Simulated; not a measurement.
How the cohesive energy of tetradymite Sb2Te3 moves with the method

No measured value is used here.

| level (code) | value (eV/atom) | cell (Å³/atom) |
|---|---|---|
| LDA | 3.55 | 30.73 |
| PBE | [?] | 34.14 |
| PBEsol | 3.06 | 31.48 |
| r²SCAN | 2.51 | 34.07 |
| HSE06 | 2.44 | 33.86 |

### Question
Some entries are withheld; supply them.

### Answer

- PBE, value (eV/atom): 2.66

Density-functional levels without +SOC have no spin–orbit coupling, which shifts binding energies of heavy elements. LDA, PBE, PBEsol, r²SCAN, HSE06: the cell comes from a level without a dispersion term, which matters for the spacing of layers, chains or molecules. Each level is taken at its own relaxed cell. Cutoffs and k meshes differ between the levels. The program's density-functional and Hartree–Fock values are scalar-relativistic unless marked +SOC, with PAW data made under PBE.
